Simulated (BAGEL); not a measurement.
# C2HClFO+ (SMILES [O+]#CC(F)Cl): B3LYP/6-31G(d) (density fitting with qzvpp-jkfit, spherical functions)

Aim: the energy change on altering one bond length of C2HClFO+ at B3LYP/6-31G* (density fitting with qzvpp-jkfit, spherical functions), from 2 runs. 

The results are computed with BAGEL 1.2.2.

1 further run of the same task is left out (set aside as unsound or not needed). Runs told in other sessions of the task aren't counted.

## (1) Starting point

The species is C2HClFO+ (6 atoms), meant as a singlet with charge +1. SMILES: `[O+]#CC(F)Cl`. The shape is that of a GFN2-xTB optimisation.

Bond lengths: O1–C2 1.116 Å, C2–C3 1.434 Å, C3–F4 1.318 Å, C3–Cl5 1.862 Å, C3–H6 1.107 Å. Angles: O1–C2–C3 178.1°, C2–C3–F4 116.3°, C2–C3–Cl5 86.6°, F4–C3–Cl5 113.1°, C2–C3–H6 116.5°, F4–C3–H6 110.6°, Cl5–C3–H6 111.8°.

## (2) The energy at B3LYP/6-31G(d) (density fitting with qzvpp-jkfit, spherical functions)

Input file input.json:

```json
{ "bagel" : [

{
  "title" : "molecule",
  "basis" : "6-31gs.json",
  "df_basis" : "qzvpp-jkfit",
  "angstrom" : "true",
  "geometry" : [
    { "atom" : "O", "xyz" : [    1.385050,   -0.720780,    1.330660 ] },
    { "atom" : "C", "xyz" : [    0.560810,   -0.402670,    0.648600 ] },
    { "atom" : "C", "xyz" : [   -0.474190,    0.045930,   -0.237080 ] },
    { "atom" : "F", "xyz" : [   -0.795630,   -0.771000,   -1.220490 ] },
    { "atom" : "Cl", "xyz" : [    0.707750,    1.386410,   -0.759620 ] },
    { "atom" : "H", "xyz" : [   -1.383790,    0.462100,    0.237930 ] }
  ]
},
{
  "title" : "ks",
  "xc_func" : "b3lyp",
  "charge" : 1
},
{
  "title" : "print",
  "file" : "orbitals.molden",
  "orbitals" : "true"
}

]}
```

The basis set 6-31G* is read from a file made from the Basis Set Exchange's data (not shown).

Launch:

```
$ BAGEL_NUM_THREADS=1 BAGEL input.json > input.out
```

Standard output:

```text
* using 1 threads per process

  ===============================================================
  ===============================================================

  *** Geometry ***

  { "atom" : "O", "xyz" : [      2.617365,     -1.362077,      2.514583 ] },
  { "atom" : "C", "xyz" : [      1.059777,     -0.760936,      1.225676 ] },
  { "atom" : "C", "xyz" : [     -0.896089,      0.086795,     -0.448016 ] },
  { "atom" : "F", "xyz" : [     -1.503523,     -1.456979,     -2.306392 ] },
  { "atom" : "Cl", "xyz" : [      1.337454,      2.619935,     -1.435474 ] },
  { "atom" : "H", "xyz" : [     -2.614984,      0.873242,      0.449623 ] },

  Number of auxiliary basis functions:      450

  Since a DF basis is specified, we compute 2- and 3-index integrals:
    o Being stored without compression. Storage requirement is 0.021 GB

  Number of basis functions:       76
  Number of electrons      :       47

    * METHOD: MOLECULE                             0.33

  *** Kohn-Sham DFT ***

    * Removing 10849 points whose weight is below 1.00e-10
    * Grid points: 78587

  === Nuclear Repulsion ===
   209.5053795870

       - DIIS with orbital gradients will be used.

  === KS iteration (b3lyp / 6-31gs.json) ===
      0       -680.40063260          0.14948642           0.41
      1       -586.03537561          0.28285210           0.39
      2       -654.81008019          0.19010036           0.39
      3       -685.52823686          0.16574580           0.41
      4       -709.13219501          0.06894571           0.40
      5       -709.61943786          0.07379008           0.39
      6       -711.61990275          0.01102984           0.40
      7       -711.55943798          0.01394608           0.41
      8       -711.67160462          0.00156663           0.40
      9       -711.67235157          0.00089312           0.40
     10       -711.67258522          0.00055351           0.40
     11       -711.67269231          0.00010886           0.39
     12       -711.67269677          0.00000909           0.39
     13       -711.67269678          0.00000997           0.39
     14       -711.67269681          0.00000199           0.39
     15       -711.67269682          0.00000064           0.39
     16       -711.67269682          0.00000031           0.39
     17       -711.67269682          0.00000017           0.39
     18       -711.67269682          0.00000004           0.40
     19       -711.67269682          0.00000001           0.40
     20       -711.67269682          0.00000001           0.39
     21       -711.67269682          0.00000000           0.39
    * SCF iteration converged.

    * Permanent dipole moment:
           (    0.473463,     0.238442,    -0.969643) a.u.

    * METHOD: KS                                   9.23

    * METHOD: PRINT                                0.02

  ===============================================================
```

Wall time 9.9 s (1 thread of Arm Neoverse N1, shared host); peak memory 0.31 GiB.

## (3) The distorted shape, same level

Input file input.json:

```json
{ "bagel" : [

{
  "title" : "molecule",
  "basis" : "6-31gs.json",
  "df_basis" : "qzvpp-jkfit",
  "angstrom" : true,
  "geometry" : [
    { "atom" : "O", "xyz" : [    2.213022,   -1.079648,    2.039180 ] },
    { "atom" : "C", "xyz" : [    1.388782,   -0.761538,    1.357120 ] },
    { "atom" : "C", "xyz" : [   -0.474190,    0.045930,   -0.237080 ] },
    { "atom" : "F", "xyz" : [   -0.795630,   -0.771000,   -1.220490 ] },
    { "atom" : "Cl", "xyz" : [    0.707750,    1.386410,   -0.759620 ] },
    { "atom" : "H", "xyz" : [   -1.383790,    0.462100,    0.237930 ] }
  ]
},
{ "title" : "ks", "xc_func" : "b3lyp", "charge" : 1 },
{ "title" : "print", "file" : "orbitals.molden", "orbitals" : true }

]}
```

The basis set 6-31G* is read from a file made from the Basis Set Exchange's data (not shown).

Launch:

```
$ BAGEL_NUM_THREADS=1 BAGEL input.json > input.out
```

Standard output:

```text
* using 1 threads per process

  ===============================================================
  ===============================================================

  *** Geometry ***

  { "atom" : "O", "xyz" : [      4.182005,     -2.040239,      3.853492 ] },
  { "atom" : "C", "xyz" : [      2.624418,     -1.439098,      2.564585 ] },
  { "atom" : "C", "xyz" : [     -0.896089,      0.086795,     -0.448016 ] },
  { "atom" : "F", "xyz" : [     -1.503523,     -1.456979,     -2.306392 ] },
  { "atom" : "Cl", "xyz" : [      1.337454,      2.619935,     -1.435474 ] },
  { "atom" : "H", "xyz" : [     -2.614984,      0.873242,      0.449623 ] },

  Number of auxiliary basis functions:      450

  Since a DF basis is specified, we compute 2- and 3-index integrals:
    o Being stored without compression. Storage requirement is 0.021 GB

  Number of basis functions:       76
  Number of electrons      :       47

    * METHOD: MOLECULE                             0.32

  *** Kohn-Sham DFT ***

    * Removing 9290 points whose weight is below 1.00e-10
    * Grid points: 80146

  === Nuclear Repulsion ===
   181.1985800439

       - DIIS with orbital gradients will be used.

  === KS iteration (b3lyp / 6-31gs.json) ===
      0       -663.58549743          0.11671791           0.40
      1       -576.78882822          0.14805789           0.39
      2       -604.30480486          0.16161928           0.40
      3       -672.95177491          0.08944370           0.40
      4       -678.20037153          0.12369740           0.40
      5       -678.62212865          0.15383345           0.40
      6       -692.98776341          0.11358774           0.40
      7       -637.69040324          0.15475322           0.40
      8       -693.66279213          0.10951465           0.39
      9       -658.55869257          0.13555633           0.39
     10       -706.90524188          0.08137994           0.39
     11       -710.41594115          0.04493159           0.40
     12       -710.70885873          0.04012587           0.40
     13       -711.45891931          0.01583670           0.40
     14       -711.61815615          0.00207053           0.39
     15       -711.61814810          0.00286379           0.40
     16       -711.62133862          0.00050900           0.39
     17       -711.62143724          0.00030349           0.40
     18       -711.62146928          0.00015295           0.39
     19       -711.62147209          0.00010601           0.40
     20       -711.62147915          0.00002178           0.40
     21       -711.62147948          0.00000996           0.39
     22       -711.62147951          0.00000431           0.39
     23       -711.62147952          0.00000097           0.40
     24       -711.62147952          0.00000097           0.40
     25       -711.62147952          0.00000011           0.40
     26       -711.62147952          0.00000007           0.41
     27       -711.62147952          0.00000001           0.41
    * SCF iteration converged.

    * Permanent dipole moment:
           (    1.034992,    -0.076043,    -0.248084) a.u.

    * METHOD: KS                                  11.66

    * METHOD: PRINT                                0.02

  ===============================================================
```

Wall time 12 s (1 thread of Arm Neoverse N1, shared host); peak memory 0.32 GiB.

## (4) Outcome

Level: B3LYP/6-31G* (density fitting with qzvpp-jkfit, spherical functions).

| quantity | value |
| --- | --- |
| first shape: total energy | -711.67270 Eh |
| first shape: HOMO energy | -15.47 eV |
| first shape: LUMO energy | -9.61 eV |
| first shape: HOMO–LUMO gap | 5.86 eV |
| distorted shape: total energy | -711.62148 Eh |
| distorted shape: HOMO energy | -15.44 eV |
| distorted shape: LUMO energy | -11.54 eV |
| distorted shape: HOMO–LUMO gap | 3.91 eV |
| energy change with the C2–C3 bond stretched from 1.434 to 2.582 Å | 1.394 eV |

What this shows: With the C2–C3 bond stretched from 1.434 to 2.582 Å the energy rises by 1.39 eV (134 kJ/mol). The first shape isn't relaxed at this level, so the change isn't measured from a minimum.
